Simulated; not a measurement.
We consider rock-salt SrSe, described by HSE06-D3(BJ) (plane waves, PAW).

Run with plane-wave cutoff 460 eV, 8×8×8 k mesh, Fermi–Dirac smearing 0.01 eV, scalar-relativistic PAW data made under PBE.

The cell is scaled about its equilibrium volume:

```csv
V (Å³/atom),P (GPa),direct gap at Γ (eV),smallest gap on the k mesh (eV)
27.674,2.96,4.450,2.824
28.402,1.44,4.306,2.896
29.131,0.11,4.170,2.962
29.882,-1.09,4.036,3.023
30.587,-2.08,3.917,3.076
```

The fundamental gap (2.97 eV at the equilibrium volume, on the SCF mesh) lies elsewhere than Γ–Γ.

Spin–orbit coupling is not included.
